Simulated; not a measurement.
`NC1=NC=C1O`. Total charge 0; spin multiplicity 1.

```xyz
10

N    -0.953   -1.608    0.063
C     0.011   -0.695    0.195
N     1.208   -0.765    0.667
C     1.331    0.722    0.285
C     0.093    0.776   -0.194
O    -0.796    1.601   -0.768
H    -0.817   -2.528    0.446
H    -1.872   -1.332   -0.228
H     2.190    1.360    0.421
H    -0.395    2.469   -0.888
```

List the harmonic frequencies (cm⁻¹, unscaled) at PBE0-D4/def2-TZVP. (Estimate.)

Computed: 139, 224, 240, 287, 360, 496, 527, 640, 668, 758, 762, 867, 1082, 1106, 1196, 1323, 1470, 1607, 1718, 1764, 3268, 3619, 3756, 3832.

Is this a minimum?

Yes, all 24 modes are real.

Give the ideal-gas thermochemistry at 298.15 K and 1 bar (rigid rotor, harmonic oscillator; point group C1, symmetry number 1).

Zero-point energy 189.7 kJ/mol; H(298) − E = 208.8 kJ/mol; entropy 323.8 J/(mol·K), of which translation 164.1, rotation 109.4, vibration 50.3; G(298) − E = 112.2 kJ/mol.

And at 400, 500, 600, 800 and 1000 K?


```json
{"T (K)": "400", "H − E (kJ/mol)": "220.1", "S (J/mol/K)": "356.3", "G − E (kJ/mol)": "77.6"}
{"T (K)": "500", "H − E (kJ/mol)": "233.0", "S (J/mol/K)": "385.1", "G − E (kJ/mol)": "40.5"}
{"T (K)": "600", "H − E (kJ/mol)": "247.3", "S (J/mol/K)": "411.1", "G − E (kJ/mol)": "0.6"}
{"T (K)": "800", "H − E (kJ/mol)": "279.1", "S (J/mol/K)": "456.8", "G − E (kJ/mol)": "-86.3"}
{"T (K)": "1000", "H − E (kJ/mol)": "314.1", "S (J/mol/K)": "495.7", "G − E (kJ/mol)": "-181.6"}
```

Wall-clock times of runs on this molecule (10 atoms): PBE0-D4/def2-TZVP relaxation, 34 s; PBE0-D4/def2-TZVP vibrational analysis, 1.9 min. They ran on 4 threads of Arm Neoverse V2. The hosts were shared, so the times are rough. The program was a development build.
